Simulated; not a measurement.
Ideal-gas functions of H4OSSi (`O[SiH2]S`) at 500 K and 1 bar, from a frequency run at PBE0-D4/def2-TZVP.

Molar mass 80.18 g/mol, point group C1 (symmetry number 1), electronic degeneracy 1, moments of inertia 27.073, 131.824, 149.122 u Å². Harmonic wavenumbers (cm⁻¹, unscaled): 194, 248, 315, 507, 523, 713, 792, 840, 912, 918, 953, 2229, 2266, 2707, 3913.

Use S(trans) = R[1.5 ln M + 2.5 ln T − 1.1517]; rotational temperatures θ = 24.2544 K / I; S(rot) = R[ln(√π/σ · √(T³/θAθBθC)) + 1.5]; for each mode x = 1.438777 ν̃/T, S = R[x/(eˣ − 1) − ln(1 − e⁻ˣ)] and H = RT x/(eˣ − 1); 1 cm⁻¹ = 0.0119627 kJ/mol; R = 8.31446 J/(mol·K).

Question: By hand: the entropy, in J/(mol·K).

Answer: Translation 174.3. Rotation: θ = 0.8959, 0.184, 0.1626 K, giving 109.8. Vibration, mode by mode: 13.27, 11.29, 9.41, 5.87, 5.66, 3.66, 3.06, 2.74, 2.33, 2.30, 2.12, 0.10, 0.09, 0.03, 0.00, in all 61.9. Electronic 0.0. Sum 346.0 J/(mol·K).

Question: By hand: H − E and G − E in kJ/mol, counted from the electronic energy.

Answer: Zero-point energy ½ × 18030 × 0.0119627 = 107.8; thermal vibration 18.0; translation, rotation and pV give 4 RT = 16.6. H − E = 142.4 kJ/mol, and G − E = 142.4 − 500 × 346.0/1000 = -30.6 kJ/mol.

Vibration gives 18 % of the entropy. The sum counts one conformer and one mirror image; others add a mixing term.

Wall-clock times of runs on this molecule (7 atoms): PBE0-D4/def2-TZVP relaxation, 34 s; PBE0-D4/def2-TZVP vibrational analysis, 1.9 min. They ran on 2 threads of AMD EPYC 7571. The hosts were shared, so the times are rough. The program was a development build.
